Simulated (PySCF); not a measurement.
**Worked example: correlation energy of BH$_{3}$, singlet**

Geometry: a PBE0/def2-TZVP stationary point for this spin, not checked as a minimum.

```xyz
4

B     0.0000    0.0000    0.0000
H     1.1934    0.0146   -0.0003
H    -0.6093    1.0262   -0.0028
H    -0.5841   -1.0408    0.0031
```

Basis cc-pVDZ; PySCF 2.14.0. Correlated methods freeze the noble-gas cores, which leaves 6 electrons in 28 orbitals. Prefix R: restricted or restricted open-shell reference.

Full CI isn't at hand for all of this; RCCSDT(Q) serves as the reference, and is uncertain by about the last step of the cluster series.

| level | total energy (hartree) |
| --- | --- |
| RHF | -26.390773 |
| RMP2 | -26.482845 |
| RCCSD | -26.506895 |
| RCCSD(T) | -26.508410 |
| RCCSDT | -26.508763 |
| RCCSDT(Q) | -26.508798 |

Question: What is the correlation energy at RCCSDT(Q), and what share of it do RMP2 and RCCSD recover?

Answer: E(corr) = -26.508798 − (-26.390773) = -0.118025 hartree = -3.212 eV. RMP2: -0.092072 / -0.118025 = 78.01 %. RCCSD: -0.116122 / -0.118025 = 98.39 %.

Question: By how many kcal/mol does RCCSD(T) miss RCCSDT(Q) (1 hartree = 627.509 kcal/mol), and which steps make up the rest?

Answer: -26.508410 − (-26.508798) = 0.000388 hartree = 0.24 kcal/mol. Steps: RCCSDT − RCCSD(T) = -0.22, RCCSDT(Q) − RCCSDT = -0.02 kcal/mol. That is within 1 kcal/mol of the reference in this basis, which itself misses far more of the correlation at the basis-set limit.

Time and hardware: 38 timed runs behind this (inputs of 4 atoms) needed 0.19 to 57 s of wall time each (median 2.2 s), on one thread of Arm Neoverse V2. Among them: CCSD(T)/cc-pVDZ (5 runs), 0.19 to 0.65 s each; CCSDT(Q)/cc-pVDZ, 3.4 s; CCSDT/cc-pVDZ (4 runs), 4 to 9.6 s each. Each time covers all that its run computed. The hosts were shared, so the times are rough.
